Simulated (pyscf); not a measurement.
One insertion on the singlet surface with elements of a group swapped. CCSD(T)/def2-TZVPP + ΔMP2(QZVPP), kcal/mol, from the separated reactants. PySCF, gas phase, ωB97X-D3(BJ)/def2-SVP geometries. MP2 and CC: frozen core, UHF for open shells. ΔMP2 is the change of the MP2 total energy from the triple- to the quadruple-zeta basis.

```json
[
 {"step": "`[PH3]` + `[GaH]` [singlet] → `[PH2][GaH2]`", "barrier": "24.3", "reaction energy": "-28.4", "imaginary mode (i cm⁻¹)": "1152"},
 {"step": "`[PH3]` + `[InH]` [singlet] → `[PH2][InH2]`", "barrier": "35.0", "reaction energy": "-11.3", "imaginary mode (i cm⁻¹)": "1161"},
 {"step": "`[AsH3]` + `[InH]` [singlet] → `[AsH2][InH2]`", "barrier": "…", "reaction energy": "…", "imaginary mode (i cm⁻¹)": "745"}
]
```

Task: What belongs in the gaps?

Result: 
- `[AsH3]` + `[InH]` [singlet] → `[AsH2][InH2]`, barrier: 34.9
- `[AsH3]` + `[InH]` [singlet] → `[AsH2][InH2]`, reaction energy: -16.0

Row 1: On the reactant side the descent ends in an adduct with a Ga–P contact, 9.8 kcal/mol under the separated species and 37.5 kcal/mol under the saddle at ωB97X-D3(BJ)/def2-TZVP. Row 2: On the reactant side the descent ends in an adduct with a In–P contact, 9.2 kcal/mol under the separated species and 45.8 kcal/mol under the saddle at ωB97X-D3(BJ)/def2-TZVP. Row 3: On the reactant side the descent ends in an adduct with a As–In contact (not fully relaxed), 7.3 kcal/mol under the separated species and 39.2 kcal/mol under the saddle at ωB97X-D3(BJ)/def2-TZVP. Each row is the saddle that its search found. The CCSD(T) − MP2 part came from the unnamed code, without density fitting, on the same reference. The frozen core leaves the outer d or s,p core shells of the metals and heavy elements correlated in the MP2 and CC values, and def2-TZVPP describes them poorly, which can shift differences by a few kcal/mol. Elements up to Kr have no core potential and no relativistic terms here. Elements past Kr carry the def2 core potentials, without spin-orbit coupling.
